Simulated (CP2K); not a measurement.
**C3H8O2 (1,2-propanediol): PM6**

What is the energy change on altering one bond length of C3H8O2 (1,2-propanediol) at PM6? 

The calculation is run with CP2K 2026.2.

2 further runs of the same task are left out: 1 for a known fault of the program, 1 set aside as unsound or not needed.

## Step 1: The structure to begin with

C3H8O2 has 13 atoms, charge 0, and is taken as a singlet. As SMILES, `CC(O)CO`. Geometry: relaxed at GFN2-xTB. This is one conformer, not always the lowest.

Bond lengths: C1–C2 1.523 Å, C2–O3 1.408 Å, C2–C4 1.534 Å, C4–O5 1.415 Å, C1–H6 1.086 Å, C1–H7 1.087 Å, C1–H8 1.086 Å, C2–H9 1.103 Å, O3–H10 0.965 Å, C4–H11 1.099 Å, C4–H12 1.097 Å, O5–H13 0.962 Å. Some angles: C1–C2–O3 108.4°, C1–C2–C4 111.4°, O3–C2–C4 110.0°, C2–C4–O5 107.4°, C1–C2–H9 109.8°, O3–C2–H9 109.4°, C4–C2–H9 107.7°, C2–C1–H6 109.2°, C2–C1–H7 109.7°, C2–C1–H8 110.5°.

## Step 2: The energy at PM6

The input, run.inp:

```
&FORCE_EVAL
   METHOD QS
   &DFT
      &QS
         METHOD PM6
         EPS_DEFAULT 1.0E-10
         &SE
            &COULOMB
               CUTOFF [angstrom] 50
               RC_RANGE [angstrom] 0
            &END
            &EXCHANGE
               CUTOFF [angstrom] 50
               RC_RANGE [angstrom] 0
            &END
         &END
      &END
      &POISSON
         PERIODIC NONE
         POISSON_SOLVER ANALYTIC
      &END
      &SCF
         SCF_GUESS ATOMIC
         EPS_SCF 1.0E-06
         MAX_SCF 80
         ADDED_MOS 8
         &DIAGONALIZATION
            ALGORITHM STANDARD
         &END
         &MIXING
            METHOD DIRECT_P_MIXING
            ALPHA 0.4
         &END
      &END
      &PRINT
         &MOMENTS
            PERIODIC F
            REFERENCE COM
            MAX_MOMENT 1
         &END
         &MO ON
            ENERGIES T
            OCCUPATION_NUMBERS T
            NDIGITS 6
            &EACH
               QS_SCF 0
            &END
            ADD_LAST NUMERIC
         &END
         &HIRSHFELD OFF
         &END
      &END
   &END
   &SUBSYS
      &CELL
         ABC 14.3 13.1 12.7
         PERIODIC NONE
      &END
      &COORD
         C      5.719880     7.073855     6.717945
         C      7.061420     7.131405     5.999745
         O      7.940090     7.926445     6.760125
         C      7.654280     5.729775     5.807585
         O      8.897930     5.883125     5.149295
         H      5.340560     8.082775     6.848715
         H      5.848010     6.624825     7.699245
         H      5.005150     6.492025     6.143505
         H      6.931470     7.580405     5.000755
         H      8.822140     7.808305     6.386035
         H      7.795650     5.258145     6.789585
         H      6.968380     5.115565     5.210465
         H      9.294850     5.017225     5.016905
      &END
   &END
&END
&GLOBAL
   PROJECT run
   RUN_TYPE ENERGY
   PRINT_LEVEL MEDIUM
&END
```

The run is started by

```
OMP_NUM_THREADS=1 cp2k.psmp -i run.inp > run.out 2>&1
```

What it wrote:

```text
CP2K| version string:                                       CP2K version 2026.2
[...]
 GLOBAL| Method name                                                        CP2K
[...]
 GLOBAL| Run type                                                         ENERGY
[...]
                             - Atoms:                                         13
[...]
                             - Spherical basis functions:                     28
[...]
 Number of electrons:                                                         32
[...]
     1 P_Mix/Diag. 0.40E+00    0.0     0.77872085       -30.5522428916 -3.06E+01
[...]
    18 DIIS/Diag.  0.13E-06    0.0     0.00000027       -38.9411871374 -2.93E-12
  *** SCF run converged in    18 steps ***
  Core-core repulsion energy [eV]:                           2682.02173188539064
  Core Hamiltonian energy [eV]:                             -1753.86812896529932
  Two-electron integral energy [eV]:                        -3975.59438789050955
  Electronic energy [eV]:                                   -3741.66532291055364
  Total energy [eV]:                                        -1059.64359102516369
  Atomic reference energy [eV]:                              1055.30660955912526
  Heat of formation [kcal/mol]:                              -100.01317646766168
[...]
 SE_DIPOLE| Moment [Debye]          0.96643747       2.69234703       0.71563938
 SE_DIPOLE| Derivative [a.u.]       0.00000000       0.00000000       0.00000000
 ENERGY| Total FORCE_EVAL ( QS ) energy [hartree]            -38.941187137377199
[...]
```

Wall time 0.22 s (1 thread of Arm Neoverse V2, shared host).

## Step 3: The distorted shape at the same level

The input, gas.inp:

```
&GLOBAL
   PROJECT_NAME gas
   RUN_TYPE ENERGY
   PRINT_LEVEL MEDIUM
&END GLOBAL
&FORCE_EVAL
   METHOD QS
   &DFT
      CHARGE 0
      MULTIPLICITY 1
      &QS
         METHOD PM6
         EPS_DEFAULT 1.0E-10
         &SE
            &COULOMB
               CUTOFF [angstrom] 50
               RC_RANGE [angstrom] 0
            &END COULOMB
            &EXCHANGE
               CUTOFF [angstrom] 50
               RC_RANGE [angstrom] 0
            &END EXCHANGE
         &END SE
      &END QS
      &POISSON
         PERIODIC NONE
         POISSON_SOLVER ANALYTIC
      &END POISSON
      &SCF
         SCF_GUESS ATOMIC
         EPS_SCF 1.0E-06
         MAX_SCF 80
         ADDED_MOS 8
         &DIAGONALIZATION
            ALGORITHM STANDARD
         &END DIAGONALIZATION
         &MIXING
            METHOD DIRECT_P_MIXING
            ALPHA 0.4
         &END MIXING
      &END SCF
      &PRINT
         &MOMENTS
            PERIODIC F
            REFERENCE COM
            MAX_MOMENT 1
         &END MOMENTS
         &MO ON
            ENERGIES T
            OCCUPATION_NUMBERS T
            NDIGITS 6
            &EACH
               QS_SCF 0
            &END EACH
            ADD_LAST NUMERIC
         &END MO
         &HIRSHFELD OFF
         &END HIRSHFELD
      &END PRINT
   &END DFT
   &SUBSYS
      &CELL
         ABC [angstrom] 14.3 13.1 12.7
         PERIODIC NONE
      &END CELL
      &COORD
         C      5.719880     7.073855     6.717945
         C      7.061420     7.131405     5.999745
         O      7.940090     7.926445     6.760125
         C      7.654280     5.729775     5.807585
         O      8.897930     5.883125     5.149295
         H      5.340560     8.082775     6.848715
         H      5.848010     6.624825     7.699245
         H      5.005150     6.492025     6.143505
         H      6.931470     7.580405     5.000755
         H      8.822140     7.808305     6.386035
         H      7.823921     5.163829     6.985964
         H      6.968380     5.115565     5.210465
         H      9.294850     5.017225     5.016905
      &END COORD
   &END SUBSYS
&END FORCE_EVAL
```

The run is started by

```
OMP_NUM_THREADS=1 cp2k.psmp -i gas.inp > gas.out 2>&1
```

What it wrote:

```text
CP2K| version string:                                       CP2K version 2026.2
[...]
 GLOBAL| Method name                                                        CP2K
[...]
 GLOBAL| Run type                                                         ENERGY
[...]
                             - Atoms:                                         13
[...]
                             - Spherical basis functions:                     28
[...]
 Number of electrons:                                                         32
[...]
     1 P_Mix/Diag. 0.40E+00    0.0     0.77839116       -30.6417838906 -3.06E+01
[...]
    17 DIIS/Diag.  0.38E-06    0.0     0.00000061       -38.9245808372 -9.76E-12
  *** SCF run converged in    17 steps ***
  Core-core repulsion energy [eV]:                           2669.21290068383860
  Core Hamiltonian energy [eV]:                             -1751.93815979125247
  Two-electron integral energy [eV]:                        -3952.93290301656270
  Electronic energy [eV]:                                   -3728.40461129953337
  Total energy [eV]:                                        -1059.19171061569500
  Atomic reference energy [eV]:                              1055.30660955912526
  Heat of formation [kcal/mol]:                               -89.59256584519116
[...]
 SE_DIPOLE| Moment [Debye]          0.91239090       2.78276751       0.58928690
 SE_DIPOLE| Derivative [a.u.]       0.00000000       0.00000000       0.00000000
 ENERGY| Total FORCE_EVAL ( QS ) energy [hartree]            -38.924580837166573
[...]
```

Run time: 0.22 s. Hardware: 1 thread of Arm Neoverse V2, shared host.

## Step 4: Summary of results

At PM6:

```
                                                          quantity            value
                                         first shape: total energy     -38.94119 Eh
                                        first shape: dipole moment           2.95 D
                                          first shape: HOMO energy        -10.39 eV
                                          first shape: LUMO energy          2.25 eV
                                        first shape: HOMO–LUMO gap         12.64 eV
                                    first shape: heat of formation  -100.0 kcal/mol
                                     distorted shape: total energy     -38.92458 Eh
                                    distorted shape: dipole moment           2.99 D
                                      distorted shape: HOMO energy        -10.33 eV
                                      distorted shape: LUMO energy          2.36 eV
                                    distorted shape: HOMO–LUMO gap         12.68 eV
                                distorted shape: heat of formation   -89.6 kcal/mol
energy change with the C4–H11 bond stretched from 1.099 to 1.318 Å         0.452 eV
```

With the C4–H11 bond stretched from 1.099 to 1.318 Å the energy rises by 0.45 eV (10.4 kcal/mol). The first shape isn't relaxed at this level, so the change isn't measured from a minimum.
